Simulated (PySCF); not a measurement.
Isomers of C4H8. Isolated molecules, 0 K electronic values unless said otherwise. One relaxed conformer stands for each flexible species; it need not be the lowest. Strings in code marks are SMILES.

The numbers are results of TPSSh-D3(BJ)/def2-TZVP // CAM-B3LYP-D3(BJ)/def2-TZVP run with PySCF, not measurements. All candidates: neutral, multiplicity 1. Excitations are Tamm–Dancoff values on a coarser integration grid. The basis has no diffuse functions, so Rydberg states are missing or too high.

```yaml
T1 excitation (TDA): 4.48 eV
HOMO–LUMO gap: 6.62 eV
dipole_moment: 0.00 D
```

Which member has these values?
A. `C=C(C)C`
B. `CC1CC1`
C. `C/C=C/C`
D. `C1CCC1`

C, `C/C=C/C`. The others give `CC1CC1`: 7.79 eV, 8.51 eV, 0.13 D; `C=C(C)C`: 4.46 eV, 6.58 eV, 0.54 D; `C1CCC1`: 8.22 eV, 8.94 eV, 0.00 D
